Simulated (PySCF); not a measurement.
# Si₂H₆S: electronic excitations at several levels of theory, part 2 of 2

PySCF 2.14.0. Atoms count from 0. The steps go on from the part before.

### 7 Ultraviolet spectrum: PBE0/aug-cc-pVDZ

What the job is given:

```
{"job": {"kind": "uv", "xc": "PBE0", "basis": "aug-cc-pVDZ"}, "charge": 0, "multiplicity": 1}
Si     1.371337     0.570458     0.298967
S     -0.093599     0.615889    -1.273434
Si    -1.658300    -0.527344    -0.341609
H      1.796609    -0.829622     0.598232
H      2.530475     1.362049    -0.199269
H      0.830419     1.182318     1.549661
H     -1.218070    -1.930900    -0.082847
H     -2.798127    -0.518598    -1.300267
H     -2.070833     0.090491     0.954363
```

With the program's defaults for keys left out, this is: TDDFT PBE0/aug-cc-pVDZ, vertical, gas phase, core orbitals frozen in the response.

Output:

```text
coarse grid: 8592 points
cycle   1  E = -980.3996908818  dE = -1.022e-01  |g| = 2.117e-01  |ddm| = 5.591e+00
cycle   2  E = -980.3954126797  dE =  4.278e-03  |g| = 2.353e-01  |ddm| = 1.208e+00
cycle   3  E = -980.4142832274  dE = -1.887e-02  |g| = 2.203e-02  |ddm| = 5.867e-01
cycle   4  E = -980.4144725580  dE = -1.893e-04  |g| = 4.814e-03  |ddm| = 8.755e-02
cycle   5  E = -980.4144823448  dE = -9.787e-06  |g| = 4.319e-04  |ddm| = 1.867e-02
final grid: 67832 points
cycle   6  E = -980.4287477216  dE = -4.429e-06  |g| = 3.314e-03  |ddm| = 7.185e-02
cycle   7  E = -980.4287461676  dE =  1.554e-06  |g| = 3.860e-03  |ddm| = 1.758e-02
cycle   8  E = -980.4287511685  dE = -5.001e-06  |g| = 2.120e-04  |ddm| = 9.539e-03
cycle   9  E = -980.4287511881  dE = -1.965e-08  |g| = 3.247e-05  |ddm| = 5.403e-04
cycle  10  E = -980.4287511885  dE = -3.708e-10  |g| = 1.223e-05  |ddm| = 1.060e-04
converged SCF energy = -980.4287511885

Static polarisability (au): isotropic 79.267, principal 66.770 75.228 95.804

Singlet excitations
state   eV       nm        f      main configurations
  1   5.7009    217.5   0.01844   H->L 0.98
  2   6.1066    203.0   0.00000   H->L+1 0.91
  3   6.2112    199.6   0.00004   H->L+3 0.89, H->L+2 0.09
  4   6.4605    191.9   0.00577   H->L+2 0.89, H->L+3 0.09
  5   6.9617    178.1   0.02981   H->L+4 0.90
  6   7.2043    172.1   0.05941   H-1->L 0.65, H->L+5 0.29
  7   7.2909    170.1   0.00015   H->L+7 0.93
  8   7.3324    169.1   0.00131   H->L+5 0.68, H-1->L 0.28
  9   7.3538    168.6   0.02322   H->L+6 0.95
 10   7.5841    163.5   0.04266   H->L+8 0.90

Triplet excitations (Tamm-Dancoff, eV): 5.3377 5.7827 6.0523 6.2914
```

Run time: 6.5 s. Hardware: 1 thread of Arm Neoverse V2, shared host; peak memory 0.59 GiB.

This run: HOMO -7.47 eV, LUMO -0.48 eV; lowest singlet 5.70 eV.

### 8 Ultraviolet spectrum: PBE0/aug-cc-pVTZ

The job, as its differences from that of step 7:

```diff
@@ -1,2 +1,2 @@
-{"job": {"kind": "uv", "xc": "PBE0", "basis": "aug-cc-pVDZ"}, "charge": 0, "multiplicity": 1}
+{"job": {"kind": "uv", "xc": "PBE0", "basis": "aug-cc-pVTZ"}, "charge": 0, "multiplicity": 1}
 Si     1.371337     0.570458     0.298967
```

Level: TDDFT PBE0/aug-cc-pVTZ, vertical, gas phase, core orbitals frozen in the response.

Output:

```text
coarse grid: 8592 points
cycle   1  E = -980.4424391543  dE = -1.392e-01  |g| = 2.410e-01  |ddm| = 5.458e+00
cycle   2  E = -980.4386610089  dE =  3.778e-03  |g| = 2.522e-01  |ddm| = 9.560e-01
cycle   3  E = -980.4570602687  dE = -1.840e-02  |g| = 3.585e-02  |ddm| = 4.460e-01
cycle   4  E = -980.4574314988  dE = -3.712e-04  |g| = 6.547e-03  |ddm| = 7.271e-02
cycle   5  E = -980.4574434661  dE = -1.197e-05  |g| = 1.404e-03  |ddm| = 1.520e-02
cycle   6  E = -980.4574441075  dE = -6.414e-07  |g| = 4.238e-04  |ddm| = 2.684e-03
final grid: 67832 points
cycle   7  E = -980.4733144708  dE = -1.629e-05  |g| = 4.384e-03  |ddm| = 1.567e-01
cycle   8  E = -980.4733124081  dE =  2.063e-06  |g| = 4.766e-03  |ddm| = 1.463e-02
cycle   9  E = -980.4733188527  dE = -6.445e-06  |g| = 4.281e-04  |ddm| = 8.130e-03
cycle  10  E = -980.4733189155  dE = -6.276e-08  |g| = 7.551e-05  |ddm| = 8.331e-04
cycle  11  E = -980.4733189172  dE = -1.731e-09  |g| = 2.361e-05  |ddm| = 2.035e-04
cycle  12  E = -980.4733189174  dE = -1.951e-10  |g| = 2.080e-06  |ddm| = 4.541e-05
converged SCF energy = -980.4733189174

Static polarisability (au): isotropic 79.397, principal 66.955 75.346 95.891

Singlet excitations
state   eV       nm        f      main configurations
  1   5.7299    216.4   0.01751   H->L 0.98
  2   6.1341    202.1   0.00001   H->L+2 0.90
  3   6.1758    200.8   0.00004   H->L+3 0.87, H->L+1 0.10
  4   6.4993    190.8   0.00472   H->L+1 0.87, H->L+3 0.11
  5   6.9238    179.1   0.03099   H->L+4 0.90
  6   7.1899    172.4   0.05749   H-1->L 0.80, H->L+5 0.10
  7   7.3054    169.7   0.00003   H->L+7 0.90
  8   7.3477    168.7   0.01227   H->L+5 0.53, H->L+6 0.34
  9   7.3556    168.6   0.01515   H->L+6 0.61, H->L+5 0.30
 10   7.5101    165.1   0.03972   H->L+8 0.83

Triplet excitations (Tamm-Dancoff, eV): 5.3728 5.7970 6.0040 6.3220
```

It took 21 s on 1 thread of Arm Neoverse V2, shared host; peak memory 0.95 GiB.

This run: HOMO -7.53 eV, LUMO -0.51 eV; lowest singlet 5.73 eV.

### 9 Excited states and response: PBE0/def2-TZVPD

The job, as its differences from that of step 8:

```diff
@@ -1,2 +1,2 @@
-{"job": {"kind": "uv", "xc": "PBE0", "basis": "aug-cc-pVTZ"}, "charge": 0, "multiplicity": 1}
+{"job": {"kind": "uv", "xc": "PBE0", "basis": "def2-TZVPD"}, "charge": 0, "multiplicity": 1}
 Si     1.371337     0.570458     0.298967
```

Level: TDDFT PBE0/def2-TZVPD, vertical, gas phase, core orbitals frozen in the response.

Output:

```text
coarse grid: 8592 points
cycle   1  E = -980.4489094806  dE = -1.516e-01  |g| = 2.414e-01  |ddm| = 2.110e+00
cycle   2  E = -980.4455008026  dE =  3.409e-03  |g| = 2.518e-01  |ddm| = 4.800e-01
cycle   3  E = -980.4629944984  dE = -1.749e-02  |g| = 3.979e-02  |ddm| = 2.657e-01
cycle   4  E = -980.4633630333  dE = -3.685e-04  |g| = 6.357e-03  |ddm| = 3.423e-02
cycle   5  E = -980.4633719951  dE = -8.962e-06  |g| = 1.979e-03  |ddm| = 8.527e-03
final grid: 67832 points
cycle   6  E = -980.4640738576  dE = -1.237e-05  |g| = 4.683e-03  |ddm| = 2.985e-02
cycle   7  E = -980.4640736960  dE =  1.616e-07  |g| = 4.109e-03  |ddm| = 7.612e-03
cycle   8  E = -980.4640774764  dE = -3.780e-06  |g| = 4.427e-04  |ddm| = 4.217e-03
cycle   9  E = -980.4640775434  dE = -6.703e-08  |g| = 1.166e-04  |ddm| = 4.999e-04
cycle  10  E = -980.4640775475  dE = -4.148e-09  |g| = 1.991e-05  |ddm| = 1.081e-04
cycle  11  E = -980.4640775477  dE = -1.266e-10  |g| = 2.152e-06  |ddm| = 2.181e-05
converged SCF energy = -980.4640775477

Static polarisability (au): isotropic 79.037, principal 66.591 74.999 95.521

Singlet excitations
state   eV       nm        f      main configurations
  1   5.7587    215.3   0.01706   H->L 0.99
  2   6.1404    201.9   0.00001   H->L+1 0.94
  3   6.1405    201.9   0.00001   H->L+2 0.94
  4   6.7260    184.3   0.00339   H->L+3 0.94
  5   6.9155    179.3   0.03225   H->L+4 0.90
  6   7.2220    171.7   0.05964   H-1->L 0.88, H->L+5 0.09
  7   7.4074    167.4   0.00001   H->L+6 0.91
  8   7.4870    165.6   0.00057   H->L+5 0.83, H-1->L 0.08
  9   7.5719    163.7   0.03214   H->L+7 0.98
 10   7.6751    161.5   0.01072   H-1->L+2 0.86

Triplet excitations (Tamm-Dancoff, eV): 5.3929 5.7857 5.9631 6.3476
```

Run time: 10 s. Hardware: 1 thread of Arm Neoverse V2, shared host; peak memory 0.74 GiB.

This run: HOMO -7.54 eV, LUMO -0.47 eV; lowest singlet 5.76 eV.

### 10 Excited states and response: PBE0/6-31+G*

The job, as its differences from that of step 9:

```diff
@@ -1,2 +1,2 @@
-{"job": {"kind": "uv", "xc": "PBE0", "basis": "def2-TZVPD"}, "charge": 0, "multiplicity": 1}
+{"job": {"kind": "uv", "xc": "PBE0", "basis": "6-31+G*"}, "charge": 0, "multiplicity": 1}
 Si     1.371337     0.570458     0.298967
```

With the program's defaults for keys left out, this is: TDDFT PBE0/6-31+G*, vertical, gas phase, core orbitals frozen in the response.

Output:

```text
coarse grid: 8592 points
cycle   1  E = -980.4029688530  dE = -1.232e-01  |g| = 2.173e-01  |ddm| = 2.515e+00
cycle   2  E = -980.3988825474  dE =  4.086e-03  |g| = 2.407e-01  |ddm| = 7.295e-01
cycle   3  E = -980.4196317748  dE = -2.075e-02  |g| = 1.695e-02  |ddm| = 4.193e-01
cycle   4  E = -980.4197397359  dE = -1.080e-04  |g| = 6.077e-03  |ddm| = 4.158e-02
cycle   5  E = -980.4197535455  dE = -1.381e-05  |g| = 8.886e-04  |ddm| = 1.042e-02
cycle   6  E = -980.4197538303  dE = -2.848e-07  |g| = 1.503e-04  |ddm| = 1.808e-03
final grid: 67832 points
cycle   7  E = -980.3695504567  dE = -3.613e-06  |g| = 3.419e-03  |ddm| = 2.128e-02
cycle   8  E = -980.3695491127  dE =  1.344e-06  |g| = 3.888e-03  |ddm| = 1.171e-02
cycle   9  E = -980.3695544883  dE = -5.376e-06  |g| = 1.698e-04  |ddm| = 6.482e-03
cycle  10  E = -980.3695544994  dE = -1.109e-08  |g| = 3.288e-05  |ddm| = 3.536e-04
cycle  11  E = -980.3695544998  dE = -3.872e-10  |g| = 5.502e-06  |ddm| = 5.400e-05
converged SCF energy = -980.3695544998

Static polarisability (au): isotropic 68.055, principal 57.374 65.153 81.640

Singlet excitations
state   eV       nm        f      main configurations
  1   5.7042    217.4   0.01461   H->L 0.99
  2   6.1598    201.3   0.00000   H->L+1 0.94
  3   6.4537    192.1   0.00054   H->L+2 0.51, H->L+3 0.48
  4   6.6694    185.9   0.00718   H->L+3 0.52, H->L+2 0.48
  5   7.2646    170.7   0.07621   H-1->L 0.96
  6   7.3853    167.9   0.00619   H->L+6 0.78, H-1->L+1 0.18
  7   7.4563    166.3   0.00000   H->L+4 0.96
  8   7.6642    161.8   0.04591   H->L+5 0.98
  9   7.7652    159.7   0.02991   H->L+7 0.96
 10   7.7946    159.1   0.00036   H-2->L 0.70, H-1->L+1 0.20

Triplet excitations (Tamm-Dancoff, eV): 5.3431 5.8229 6.3408 6.4648
```

Run time: 3.3 s. Hardware: 1 thread of Arm Neoverse V2, shared host; peak memory 0.5 GiB.

Key values: HOMO -7.49 eV, LUMO -0.50 eV; lowest singlet 5.70 eV.

### 11 Comparing the runs: electronic excitations

Excitations and ground-state properties, with basis size and wall time:

```tsv
run	lowest singlet (eV)	brightest (eV)	f	gap (eV)	α (Å³)	μ (D)	functions	time
wB97X-D/def2-SVPD	6.06	7.59	0.074	10.59	11.46	1.08	123	12 s
LC-wPBE/def2-SVPD	6.49	7.98	0.085	11.77	11.23	1.13	123	16 s
PBE0/6-31G*	5.82	8.49	0.267	7.19	9.08	1.45	66	2.7 s
PBE0/def2-SVP	6.05	7.35	0.041	7.48	9.69	1.12	84	3.4 s
PBE0/def2-TZVP	5.89	7.39	0.046	7.27	10.88	0.89	147	7.3 s
PBE0/aug-cc-pVDZ	5.70	7.20	0.059	6.99	11.75	0.99	135	6.5 s
PBE0/aug-cc-pVTZ	5.73	7.19	0.057	7.02	11.77	0.93	288	21 s
PBE0/def2-TZVPD	5.76	7.22	0.060	7.07	11.71	0.90	186	10 s
PBE0/6-31+G*	5.70	7.26	0.076	7.00	10.08	1.34	78	3.3 s
```

### 12 Results

This closing draws on all 2 parts.

| quantity | value |
| --- | --- |
| lowest singlet (wB97X-D/def2-SVPD) | 6.06 eV (204 nm), f = 0.020 |
| brightest single state of those computed | state 6, 7.59 eV, f = 0.074 |
| lowest triplet | 5.71 eV |
| vertical ionisation energy (ΔSCF) | 9.63 eV |
| range of the lowest singlet | 5.70 to 6.49 eV |

In words: Single values in the summary come from the first run of each kind that ended normally (wB97X-D/def2-SVPD), which need not be the best level. The first singlet state (HOMO→LUMO 0.97) lies at 6.06 eV and is weak; of the 10 states computed, the strongest absorption comes from state 6 at 7.59 eV. The lowest triplet lies 0.36 eV below the lowest singlet (triplets in Tamm-Dancoff, singlets in full TDDFT). The orbital energy would give 9.32 eV for ionisation, ΔSCF gives 9.63 eV. The lowest singlet runs from 5.70 eV (PBE0/aug-cc-pVDZ) to 6.49 eV (LC-wPBE/def2-SVPD), while the orbital gap spans 6.99 to 11.77 eV. The lowest state need not be the same one in every run.
